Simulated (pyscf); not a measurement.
Single points on ωB97X-D3(BJ)/def2-SVP structures (PySCF, gas phase).

Question: Estimate the classical barrier height and the reaction energy of HO–B(OH)–OH + BH₃ → H₂B–OH + HO–BH–OH at ωB97M-D3(BJ)/def2-TZVP. The step runs on the singlet surface, breaks B–O, B–H and forms B–O, B–H; take the separated reactants as zero.

Answer: ΔE‡ = 11.6 kJ/mol, ΔE = -29.9 kJ/mol. Zero-point energy shifts the barrier by +14.4 kJ/mol. It is a four-centre exchange, with an imaginary mode of 264i cm⁻¹. On the reactant side the descent ends in an adduct with a B–O contact (not fully relaxed), 68.5 kJ/mol under the separated species and 81.2 kJ/mol under the saddle at ωB97X-D3(BJ)/def2-TZVP. On the product side the descent ends in a complex (not fully relaxed), 21.3 kJ/mol under the separated species and 61.7 kJ/mol under the saddle at ωB97X-D3(BJ)/def2-TZVP. What is counted as formed (B–O) is already present as a longer contact in the reactant adduct; forming that adduct is a step of its own. The products may also form a dative adduct at H₂B–OH; it and routes through it were not searched. This is the saddle that the search found; another between the same sides may lie lower.
